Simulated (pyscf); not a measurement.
H₃C–Ge(OH)(OH)–OH + H atom (H•) -> methane (CH₄) + HO–Ge•(OH)–OH, a substitution at C (doublet surface; C–Ge broken, C–H formed). Optimised with ωB97X-D3(BJ)/def2-SVP in PySCF. Energies in kJ/mol from the separated reactants.

Small-basis levels: PySCF, no dispersion term, spherical d functions. Open shells are spin-unrestricted. 

### Question
In single points HF/STO-3G puts the saddle at 234.3 kJ/mol and the reaction energy at -100.3 kJ/mol. Should these be trusted to within a few kcal/mol? Compare with ωB97M-D3(BJ)/def2-TZVP.

### Answer
ωB97M-D3(BJ)/def2-TZVP gives ΔE‡ = 98.2 kJ/mol and ΔE = -108.4 kJ/mol. HF/STO-3G lies 136.0 kJ/mol over it in the barrier and 8.1 kJ/mol over it in the reaction energy, so on this step it does not hold to within 12.6 kJ/mol. ωB97M-D3(BJ)/def2-TZVP has limits of its own. Abstraction by the radical was not located in this set and often lies lower. One saddle was located; it need not be the lowest between these sides. The angle at the attacked C is 180°. In the def2 sets elements up to Kr have no core potential.
